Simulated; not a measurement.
`N=C(Cl)C=S` + NH₃ → `N=C(N)Cl` + `C=S`  (substitution at a C–C bond)

Computed with an electronic-structure code on PBE0-D4/def2-TZVP structures; ΔE is electronic, products minus reactants. CCSD(T)/CBS adds triple-zeta CCSD(T) − MP2 to the extrapolated MP2 energy (def2 sets, frozen cores). This one scheme is used for every species. DFT in def2-TZVPP. Each species was taken in one conformer, which may not be the lowest.

Is it downhill or uphill in electronic energy at CCSD(T)/CBS, and by how much? (Best estimate.)

Computed: Downhill: ΔE = -0.04 eV.

What do these levels give: BHLYP-D4, CAM-B3LYP-D4, ωB97M-V, revPBE, CCSD(T)/def2-TZVPP, CCSD/CBS(def2)? (Estimate.)

The calculation gave: BHLYP-D4 -0.16, CAM-B3LYP-D4 -0.17, ωB97M-V -0.13, revPBE -0.15, CCSD(T)/def2-TZVPP -0.04, CCSD/CBS(def2) -0.08 eV.

What do rigid-rotor, harmonic-oscillator terms from PBE0-D4/def2-TZVP frequencies (298.15 K, 1 bar) make of the CCSD(T)/CBS value? (An estimate is asked.)

Computed: ΔZPE = +0.01 eV, ΔH = -0.04 eV, ΔS = 6 J/(mol·K), ΔG = -0.06 eV.

Largest T1 diagnostic among the species: 0.016.

From BLYP to BHLYP (50 % exact exchange), in def2-TZVPP and without D4, ΔE moves by −0.04 eV. In def2-TZVPP, CCSD(T) changes the Hartree–Fock value by +0.25 eV (the triples alone add +0.04 eV) and MP2 changes it by +0.28 eV.

Wall-clock times of runs on species here (4 to 7 atoms): PBE0-D4/def2-TZVPP single point (4 runs), 0.46 to 3.9 s each; PBE0-D4/def2-TZVP vibrational analysis (4 runs), 7.5 s to 2.5 min each. They ran on 2 threads of various AMD EPYC, Arm Neoverse and Intel Xeon processors. The hosts were shared, so the times are rough. The program was a development build.
